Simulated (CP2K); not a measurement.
# SiH3F (SMILES F[SiH3]): HF/STO-3G, part 2 of 2

CP2K 2026.2.

### 3 The distorted shape

The input, job.inp:

```
&GLOBAL
  PROJECT_NAME job
  RUN_TYPE ENERGY
  PRINT_LEVEL MEDIUM
&END GLOBAL

&FORCE_EVAL
  METHOD Quickstep
  &DFT
    BASIS_SET_FILE_NAME ./sto_3g.basis
    POTENTIAL_FILE_NAME POTENTIAL
    CHARGE 0
    MULTIPLICITY 1
    # Quickstep
    &QS
      METHOD GAPW
      EPS_DEFAULT 1.0E-10
    &END QS
    # plane-wave cutoff in Ry
    &MGRID
      CUTOFF 280
      REL_CUTOFF 50
      NGRIDS 4
    &END MGRID
    &POISSON
      PERIODIC NONE
      POISSON_SOLVER MULTIPOLE
    &END POISSON
    &SCF
      SCF_GUESS ATOMIC
      EPS_SCF 1.0E-07
      MAX_SCF 150
      ADDED_MOS 5
      &DIAGONALIZATION
        ALGORITHM STANDARD
      &END DIAGONALIZATION
      &MIXING
        METHOD DIRECT_P_MIXING
        ALPHA 0.4
      &END MIXING
    &END SCF
    &XC
      &XC_FUNCTIONAL NONE
      &END XC_FUNCTIONAL
      &HF
        FRACTION 1
        &SCREENING
          EPS_SCHWARZ 1.0E-10
          SCREEN_ON_INITIAL_P F
        &END SCREENING
        &INTERACTION_POTENTIAL
          POTENTIAL_TYPE COULOMB
        &END INTERACTION_POTENTIAL
        &MEMORY
          MAX_MEMORY 1050
        &END MEMORY
      &END HF
    &END XC
    &PRINT
      &MOMENTS
        PERIODIC F
        REFERENCE COM
        MAX_MOMENT 1
      &END MOMENTS
      &MO ON
        ENERGIES T
        OCCUPATION_NUMBERS T
        NDIGITS 6
        &EACH
          QS_SCF 0
        &END EACH
        ADD_LAST NUMERIC
      &END MO
      &LOWDIN ON
      &END LOWDIN
      &HIRSHFELD OFF
      &END HIRSHFELD
      &MO_MOLDEN ON
        NDIGITS 8
      &END MO_MOLDEN
    &END PRINT
  &END DFT
  # structure
  &SUBSYS
    &CELL
      ABC [angstrom] 9.2 9.4 11
      PERIODIC NONE
    &END CELL
    &COORD
      F     -0.781271     0.370764     2.553632
      Si     0.536629     0.188664     1.664932
      H     -0.367800    -0.192600    -1.443700
      H      1.261929    -1.009936     2.147232
      H      1.373829     1.401364     1.819032
    &END COORD
    &TOPOLOGY
      &CENTER_COORDINATES
      &END CENTER_COORDINATES
    &END TOPOLOGY
    &KIND F
      BASIS_SET STO-3G
      POTENTIAL ALL
      LEBEDEV_GRID 194
      RADIAL_GRID 100
    &END KIND
    &KIND Si
      BASIS_SET STO-3G
      POTENTIAL ALL
      LEBEDEV_GRID 194
      RADIAL_GRID 100
    &END KIND
    &KIND H
      BASIS_SET STO-3G
      POTENTIAL ALL
      LEBEDEV_GRID 194
      RADIAL_GRID 100
    &END KIND
  &END SUBSYS
&END FORCE_EVAL
```

Launch:

```bash
$ OMP_NUM_THREADS=1 cp2k.psmp job.inp > job.out
```

The program printed:

```text
CP2K| version string:                                       CP2K version 2026.2
 CP2K| Input file name                                                   job.inp

 GLOBAL| Basis set file name                                      ./sto_3g.basis
 GLOBAL| Potential file name                                           POTENTIAL
 GLOBAL| Coordinate file name                                      __STD_INPUT__
 GLOBAL| Method name                                                        CP2K
 GLOBAL| Project name                                                        job
 GLOBAL| Run type                                                         ENERGY
 GLOBAL| FFT library                                                       FFTW3
 GLOBAL| Diagonalization library                                       ScaLAPACK
 GLOBAL| Global print level                                               MEDIUM
 GLOBAL| Total number of message passing processes                             1
 GLOBAL| Number of threads for this process                                    1
 GLOBAL| CPU model name                                                  UNKNOWN

 CELL| Volume [angstrom^3]:                                           951.280000
 CELL| Vector a [angstrom]:       9.200     0.000     0.000   |a| =     9.200000
 CELL| Vector b [angstrom]:       0.000     9.400     0.000   |b| =     9.400000
 CELL| Vector c [angstrom]:       0.000     0.000    11.000   |c| =    11.000000
 CELL| Angle (b,c), alpha [degree]:                                    90.000000
 CELL| Angle (a,c), beta  [degree]:                                    90.000000
 CELL| Angle (a,b), gamma [degree]:                                    90.000000
 CELL| Numerically orthorhombic:                                             YES
 CELL| Periodicity                                                          NONE

 GENERATE| WARNING:: No connections detected for Hydrogen - Atom Nr:         3 !
 GENERATE|  Preliminary Number of Bonds generated:                             0
 GENERATE|  Achieved consistency in connectivity generation.

 PW_GRID| Information for grid number                                          1
 PW_GRID| Cutoff [a.u.]                                                     26.3
 PW_GRID| spherical cutoff:                                                   NO
 PW_GRID|   Bounds   1              0      49                Points:          50
 PW_GRID|   Bounds   2              0      49                Points:          50
 PW_GRID|   Bounds   3              0      49                Points:          50
 PW_GRID| Volume element (a.u.^3)  0.5136E-01     Volume (a.u.^3)      6419.5557
 PW_GRID| Grid span                                                    HALFSPACE

 *** WARNING in qs_environment.F:2210 :: More added MOs requested than     ***
 *** available. The full set of unoccupied MOs will be used. Use           ***
 *** 'ADDED_MOS -1' to always use all available MOs and to get rid of this ***
 *** warning.                                                              ***

 DFT| Spin restricted Kohn-Sham (RKS) calculation                            RKS
 DFT| Multiplicity                                                             1
 DFT| Number of spin states                                                    1
 DFT| Charge                                                                   0
 DFT| Self-interaction correction (SIC)                                       NO
 DFT| Cutoffs: density                                              1.000000E-10
 DFT|          gradient                                             1.000000E-10
 DFT|          tau                                                  1.000000E-10
 DFT|          cutoff_smoothing_range                               0.000000E+00
 DFT| XC density smoothing                                                  NONE
 DFT| XC derivatives                                                          PW

 FUNCTIONAL| NO EXCHANGE-CORRELATION FUNCTIONAL USED.

 QS| Method:                                                                GAPW
 QS| Density plane wave grid type                        NON-SPHERICAL FULLSPACE
 QS| Number of grid levels:                                                    4
 QS| Density cutoff [a.u.]:                                                140.0
 QS| Multi grid cutoff [a.u.]: 1) grid level                               140.0
 QS|                           2) grid level                                46.7
 QS|                           3) grid level                                15.6
 QS|                           4) grid level                                 5.2
 QS| Grid level progression factor:                                          3.0
 QS| Relative density cutoff [a.u.]:                                        25.0
 QS| Interaction thresholds: eps_pgf_orb:                                1.0E-05
 QS|                         eps_filter_matrix:                          0.0E+00
 QS|                         eps_core_charge:                            1.0E-12
 QS|                         eps_rho_gspace:                             1.0E-10
 QS|                         eps_rho_rspace:                             1.0E-10
 QS|                         eps_gvg_rspace:                             1.0E-05
 QS|                         eps_ppl:                                    1.0E-02
 QS|                         eps_ppnl:                                   1.0E-07
 QS| GAPW|      One center basis from orbital basis primitives
 QS| GAPW|                   eps_fit:                                    1.0E-04
 QS| GAPW|                   eps_iso:                                    1.0E-12
 QS| GAPW|                   eps_svd:                                    1.0E-08
[... 181 lines left out ...]
  Step     Update method      Time    Convergence         Total energy    Change
[... 1 line left out ...]
  Decoupling Energy:                                              -0.0000012806
[... 2 lines left out ...]
  Decoupling Energy:                                               0.0008238197
[... 1 line left out ...]
  Decoupling Energy:                                               0.0006158812
[... 1 line left out ...]
  Decoupling Energy:                                               0.0003778699
[... 1 line left out ...]
  Decoupling Energy:                                               0.0002926275
[... 1 line left out ...]
  Decoupling Energy:                                               0.0002423060
[... 1 line left out ...]
  Decoupling Energy:                                               0.0002129803
[... 1 line left out ...]
  Decoupling Energy:                                               0.0001673804
[... 1 line left out ...]
  Decoupling Energy:                                               0.0001674895
[... 1 line left out ...]
  Decoupling Energy:                                               0.0001664557
[... 1 line left out ...]
  Decoupling Energy:                                               0.0001665776
[... 1 line left out ...]
  Decoupling Energy:                                               0.0001662774
[... 1 line left out ...]
  Decoupling Energy:                                               0.0001664006
[... 1 line left out ...]
  Decoupling Energy:                                               0.0001662755
[... 1 line left out ...]
  Decoupling Energy:                                               0.0001663168
[... 1 line left out ...]
  Decoupling Energy:                                               0.0001663173
[... 1 line left out ...]
  Decoupling Energy:                                               0.0001663158
[... 1 line left out ...]
  Decoupling Energy:                                               0.0001663162
[... 2 lines left out ...]
  *** SCF run converged in    18 steps ***

  Electronic density on regular grids:        -15.6204519248       10.3795480752
  Core density on regular grids:                3.0000000000      -23.0000000000
  Hard and soft densities (Lebedev):          -23.9248196135      -13.5452562206
  Total Rho_soft + Rho1_hard - Rho1_soft      -26.0000153177
  Total charge density (r-space):             -23.0000153178
  Total Rho_soft + Rho0_soft (g-space):        -0.0000153594

  Overlap energy of the core charge distribution:               0.00000010054114
  Self energy of the core charge distribution:               -234.45521880613390
  Core Hamiltonian energy:                                   -158.91320665074070
  Hartree energy:                                              48.33713283076677
  Exchange-correlation energy:                                  0.00000000000000
  Hartree-Fock Exchange energy:                               -31.69043724795639

  GAPW| Exc from hard and soft atomic rho1:                     0.00000000000000
  GAPW| local Eh = 1 center integrals:                         -8.33074980176461

  Total energy:                                              -385.05247957528763

 MO| EIGENVALUES AND OCCUPATION NUMBERS
 MO|
 MO|  Index      Eigenvalue [a.u.]        Eigenvalue [eV]             Occupation
 MO|      1             -68.017944           -1850.862374               2.000000
 MO|      2             -25.870097            -703.961129               2.000000
 MO|      3              -6.007104            -163.461625               2.000000
[... 13 lines of this table left out ...]
 MO|     17               0.546342              14.866712               0.000000
 MO| Sum:                                                              26.000000
 MO| E(Fermi):           -0.150542 a.u.         -4.096464 eV
 MO| Band gap:            0.230711 a.u.          6.277962 eV

 !-----------------------------------------------------------------------------!
                     Mulliken Population Analysis

 #  Atom  Element  Kind  Atomic population                           Net charge
       1     F        1          9.302550                             -0.302550
       2     Si       2         13.231366                              0.768634
       3     H        3          1.179213                             -0.179213
       4     H        3          1.143495                             -0.143495
       5     H        3          1.143375                             -0.143375
 # Total charge                             26.000000                  0.000000

 !-----------------------------------------------------------------------------!

 LOWDIN POPULATION ANALYSIS

 #  Atom  Element  Kind  Atomic population                           Net charge
       1     F        1          9.243177                             -0.243177
       2     Si       2         13.285304                              0.714696
       3     H        3          1.180914                             -0.180914
       4     H        3          1.145351                             -0.145351
       5     H        3          1.145253                             -0.145253
 # Total charge                             26.000000                  0.000000

 ELECTRIC/MAGNETIC MOMENTS
  Reference Point [Bohr]              8.22768625      8.98490653     13.03379561
  Charges
    Electronic=    -26.00000000    Core=    26.00000000    Total=     0.00000000
  Dipoles are based on the traditional operator.
  Dipole moment [Debye]
    X=  0.1272955E+01 Y=  0.1378881E+00 Z=  0.1440343E+01  Total=      1.9271787

 ENERGY| Total FORCE_EVAL ( QS ) energy [hartree]           -385.052479575287634

 MEMORY| Estimated peak process memory [MiB]                                 520

 -------------------------------------------------------------------------------
 ----                             MULTIGRID INFO                            ----
 -------------------------------------------------------------------------------
 count for grid        1:           2683          cutoff [a.u.]          140.00
 count for grid        2:            339          cutoff [a.u.]           46.67
 count for grid        3:            115          cutoff [a.u.]           15.56
 count for grid        4:             12          cutoff [a.u.]            5.19
 total gridlevel count  :           3149

 -------------------------------------------------------------------------------
 -                                                                             -
 -                                T I M I N G                                  -
 -                                                                             -
 -------------------------------------------------------------------------------
 SUBROUTINE                       CALLS  ASD         SELF TIME        TOTAL TIME
                                MAXIMUM       AVERAGE  MAXIMUM  AVERAGE  MAXIMUM
 CP2K                                 1  1.0    0.009    0.009    3.899    3.899
 qs_energies                          1  2.0    0.000    0.000    3.670    3.670
 scf_env_do_scf                       1  3.0    0.000    0.000    3.533    3.533
 scf_env_do_scf_inner_loop           18  4.0    0.001    0.001    3.533    3.533
 fft_wrap_pw1pw2                    204  9.3    0.002    0.002    2.489    2.489
 qs_ks_update_qs_env                 18  5.0    0.000    0.000    2.437    2.437
 rebuild_ks_matrix                   18  6.0    0.000    0.000    2.436    2.436
 qs_ks_build_kohn_sham_matrix        18  7.0    0.002    0.002    2.436    2.436
 fft_wrap_pw1pw2_140                 93 10.1    0.027    0.027    2.355    2.355
 fft3d_s                            205 11.3    1.527    1.527    1.533    1.533
 qs_rho_update_rho_low               19  5.0    0.000    0.000    1.158    1.158
 calculate_rho_elec                  19  6.0    0.061    0.061    1.156    1.156
 density_rs2pw                       19  7.0    0.001    0.001    1.048    1.048
 pw_gather_s                        113 10.8    0.711    0.711    0.711    0.711
 sum_up_and_integrate                18  8.0    0.000    0.000    0.677    0.677
 -------------------------------------------------------------------------------

 -------------------------------------------------------------------------------
```

It took 4.2 s on 1 thread of Arm Neoverse V2, shared host; peak memory 0.51 GiB.

### 4 Summary of results

This closing draws on all 2 parts.

At HF/STO-3G:

| quantity | value |
| --- | --- |
| first shape: total energy | -385.38636 Eh |
| first shape: dipole moment | 1.04 D |
| first shape: HOMO energy | -10.43 eV |
| first shape: LUMO energy | 13.47 eV |
| first shape: HOMO–LUMO gap | 23.90 eV |
| distorted shape: total energy | -385.05248 Eh |
| distorted shape: dipole moment | 1.93 D |
| distorted shape: HOMO energy | -4.10 eV |
| distorted shape: LUMO energy | 2.18 eV |
| distorted shape: HOMO–LUMO gap | 6.28 eV |
| energy change with the Si2–H3 bond stretched from 1.482 to 3.260 Å | 9.085 eV |

**Reading.** One bond (distorted shape) is far stretched, which a spin-restricted single reference describes badly; a broken-symmetry solution may lie lower. With the Si2–H3 bond stretched from 1.482 to 3.260 Å the energy rises by 9.09 eV (877 kJ/mol). The first shape isn't relaxed at this level, so the change isn't measured from a minimum. A restricted reference can't describe the breaking bond well at this length. The minimal basis adds a large error of its own.
